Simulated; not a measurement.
Gas-phase electronic energies from the program, PBE0-D4/def2-TZVP geometries. CBS: MP2 limit from def2 TZ/QZ plus the TZ coupled-cluster correction, frozen cores. This one scheme is used for every species. Functionals use def2-TZVPP. B3LYP here is the variant with VWN-RPA as its local correlation; programs differ in this. Each species was taken in one conformer, which may not be the lowest.

`N=CCN` + H–F → `N=CCF` + NH₃  (substitution at a C–N bond)

```
             level  ΔE (kJ/mol)
           PBE0-D4         16.8
            B2PLYP         10.9
            revPBE          6.9
             B3LYP          4.3
           LC-ωPBE         13.7
     CCSD/def2-SVP         16.9
     HF/def2-QZVPP          3.0
SCS-MP2/def2-QZVPP         20.1
```

Task: What does CCSD(T)/CBS give? (Best estimate.)

Result: Computed: +20.0 kJ/mol. The listed levels differ from it by -3.2, -9.1, -13.1, -15.7, -6.3, -3.1, -17.0, 0.1 kJ/mol.

Largest T1 diagnostic among the species: 0.012.

Leaving LDA and LC-ωPBE aside and taking each functional with its dispersion term where it has one, the values, not all of them listed here, spread over 15.2 kJ/mol, from B97M-V to PBE-QIDH. LDA lies +8.5 kJ/mol from PBE without D4. From PBE to PBE0 (25 % exact exchange), in def2-TZVPP and without D4, ΔE moves by +4.1 kJ/mol. The D4 term adds +5.4 kJ/mol with B3LYP and +2.9 kJ/mol with PBE0; it sums over pairs of atoms, weighted by their polarisabilities, and B3LYP, whose exchange is more repulsive, gets the larger term.

CCSD(T)/CBS has its own doubt, a few kJ/mol and more with outer-core shells, so smaller differences from it don't rank the levels.

Wall-clock times of runs on species here (2 to 10 atoms): PBE0-D4/def2-TZVPP single point (4 runs), 0.15 to 2.8 s each; B97M-V/def2-TZVPP single point (4 runs), 0.45 to 10 s each; PBE0-D4/def2-TZVP relaxation (4 runs), 0.76 to 22 s each; PBE0-D4/def2-TZVP vibrational analysis (4 runs), 1.2 s to 2 min each. They ran on 2 threads of various AMD EPYC and Arm Neoverse processors (where recorded). Some hosts were shared, so the times are rough. The program was a development build.
